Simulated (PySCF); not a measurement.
Identify the unknown among the candidates.

All candidates are C6H5NO2.

* Dipole: 4.65 D [wB97X-D/def2-SVPD]
* UV, first state: lowest singlet excitation: 4.08 eV (304 nm, f = 0.000) [TDDFT wB97X-D/def2-SVPD]
* Rotational structure: rotational constants A, B, C: 3.999, 1.294, 0.978 GHz [PBE0-D3(BJ)/def2-SVP]
* Polarisability: 84.8 au [wB97X-D/def2-SVPD]

The electronic properties come from PySCF, for the isolated species, density fitting. Levels stand in brackets. Isolated species at its PBE0-D3(BJ)/def2-SVP geometry, gas phase.

Question: Which candidate is it?
A. `O=[N+]([O-])c1ccccc1`
B. `O=C(O)c1ccccn1`
C. `O=COc1ccncc1`
D. `CC1=COC(=O)[C@@H]1C#N`

Answer: A. It is `O=[N+]([O-])c1ccccc1`. Numbering: `[O:1]=[N+:2]([O-:3])[c:4]1[cH:5][cH:6][cH:7][cH:8][cH:9]1`. S1 is mainly HOMO−2→LUMO (weight 0.90); the largest Löwdin shares of the orbital it empties are 0.44 on each of 2 atoms of one kind (nitro oxygen) and 0.05 on the nitro nitrogen, of the orbital it fills 0.24 on the nitro nitrogen, 0.19 on each of 2 atoms of one kind (nitro oxygen) and 0.09 on an aromatic CH carbon. By its constants the optimised geometry is an asymmetric top.

The others, at the same levels:
- `O=C(O)c1ccccn1` fails: its computed lowest singlet excitation is 4.44 eV (279 nm, f = 0.001) (against 4.08 eV), static isotropic polarisability is 81.9 au (against 84.8 au) and dipole moment is 2.46 D (against 4.65 D).
- `O=COc1ccncc1` fails: its computed lowest singlet excitation is 5.11 eV (243 nm, f = 0.002) (against 4.08 eV), static isotropic polarisability is 81.3 au (against 84.8 au) and rotational constant A is 4.471 GHz (against 3.999 GHz).
- `CC1=COC(=O)[C@@H]1C#N` fails: its computed lowest singlet excitation is 5.58 eV (222 nm, f = 0.038) (against 4.08 eV), static isotropic polarisability is 75.9 au (against 84.8 au) and rotational constant A is 2.058 GHz (against 3.999 GHz).

Each candidate is one conformer, not necessarily the lowest. The conformers computed, where there is a choice (atom-mapped SMILES and torsion angles):
- `[O:1]=[N+:2]([O-:3])[c:4]1[cH:5][cH:6][cH:7][cH:8][cH:9]1`: O1–N2–C4–C5 177°
- `[O:1]=[C:2]([OH:3])[c:4]1[cH:5][cH:6][cH:7][cH:8][n:9]1`: O1–C2–C4–C5 0°, H–O3–C2–O1 0°
- `[O:1]=[CH:2][O:3][c:4]1[cH:5][cH:6][n:7][cH:8][cH:9]1`: O1–C2–O3–C4 0°, C2–O3–C4–C5 179°

Wall times with 14 atoms in the input: PBE0-D3(BJ)/def2-SVP geometry optimisation (3 runs), 76 s to 3.4 min each; TDDFT wB97X-D/def2-SVPD (4 runs), 72 s to 3.7 min each. They ran on one thread of Intel Xeon Platinum 8488C or Intel Xeon Platinum 8559C (where recorded). This isn't a like-for-like benchmark. Some hosts were shared, so the times are rough.
